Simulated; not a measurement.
**Band gap of antifluorite Na2Se at several levels of theory**

No measured gap is used here.

```
level (code)                 value (eV)  cell (Å³/atom)
------------------------  -------------  --------------
LDA              2.04 (direct)           24.44
PBEsol           2.00 (direct)           25.88
r²SCAN           2.66 (direct)           26.00
r²SCAN+rVV10     2.63 (direct)           25.64
G0W0@PBEsol+SOC     (withheld)           26.31
```

### Question
Some entries are withheld; supply them.

### Answer

- G0W0@PBEsol+SOC, value (eV): 3.49

Computed values are for a static lattice. Spin–orbit coupling is included only where a level's name says +SOC; with heavier elements it mostly lowers gaps and can invert bands.  G0W0@PBEsol+SOC: spin–orbit coupling enters as the shift of the gap found with a semilocal functional. Values are at the level's own relaxed cell; G0W0@PBEsol+SOC at the measured cell. Cutoffs differ between the levels. The program's density-functional and Hartree–Fock values are scalar-relativistic unless marked +SOC, with PAW data made under PBE.
